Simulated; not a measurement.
# Interaction energy ladder

The pair of H2S (SMILES S, atoms 1–3) and CH2F2 (SMILES FCF, atoms 4–8), both closed shells, in one local arrangement (a lower one may exist), relaxed at PBE0-D4/def2-TZVP:

S1  (-0.356, -0.186, -2.395)
H2  (-0.087, 1.001, -1.830)
H3  (0.711, -0.756, -1.814)
F4  (0.999, -0.742, 0.935)
C5  (-0.119, -0.041, 1.239)
F6  (0.091, 1.256, 0.913)
H7  (-0.946, -0.424, 0.636)
H8  (-0.292, -0.108, 2.316)
(Å)

Computed with an electronic-structure code (basis: def2-TZVPPD, with def2-QZVPPD for the basis limit); correlated methods freeze the cores. B3LYP uses VWN-RPA correlation. Extrapolation: Hartree–Fock as exp(−7.88 √X), correlation as X^−2.97. Interaction energies count from these two fragments, frozen as in the pair, with the counterpoise correction; negative means bound.

Question: What is the interaction energy by CCSD(T) at an estimated basis limit (MP2 extrapolated from triple and quadruple zeta, plus CCSD(T) − MP2 in triple zeta)? (To be estimated.)

Answer: The calculation gives: -2.31 kcal/mol. Hartree–Fock alone gives -0.33 kcal/mol at the basis limit. It counts from the two fragments frozen as in the pair.

The same quantity by other methods in triple zeta, and each one's difference from that estimate:
| method | E_int (kcal/mol) | difference |
| --- | --- | --- |
| PBE-D4 | -2.42 | -0.11 |
| revPBE-D4 | -2.04 | 0.27 |
| BLYP-D4 | -2.02 | 0.29 |
| r2SCAN-D4 | -2.41 | -0.10 |
| B97M-V | -2.29 | 0.02 |
| PBE0-D4 | -2.36 | -0.05 |
| B3LYP-D4 | -2.23 | 0.08 |
| HSE06-D4 | -2.34 | -0.03 |
| wB97X-V | -2.40 | -0.09 |
| wB97M-V | -2.32 | -0.01 |
| B2PLYP | -1.34 | 0.97 |
| HF | -0.35 | 1.96 |
| MP2 | -2.06 | 0.25 |
| CCSD | -1.76 | 0.55 |
| CCSD(T) | -2.02 | 0.29 |
Differences are method less estimate.

Basis-set superposition shift (counterpoise-corrected less uncorrected): CCSD(T) 0.52; MP2 0.49; HF 0.07; PBE0-D4 0.07; wB97M-V 0.08 kcal/mol.

T1 diagnostic: at most 0.012.

For scale, one of the runs: CCSD(T)/def2-TZVPPD, 236 basis functions, launched by `dft run in.yaml --threads 4 --pin off --events-out ev --progress --plain --max-ram 9574MiB`. The run took 45 s on 4 CPU threads of an INTEL XEON PLATINUM 8581C (shared host), with 4.5 GiB of host memory at its peak.

Hardware used for the timed run behind this: 4 threads of Intel Xeon Platinum 8581C. The machine was shared with other jobs. The program was a development build.
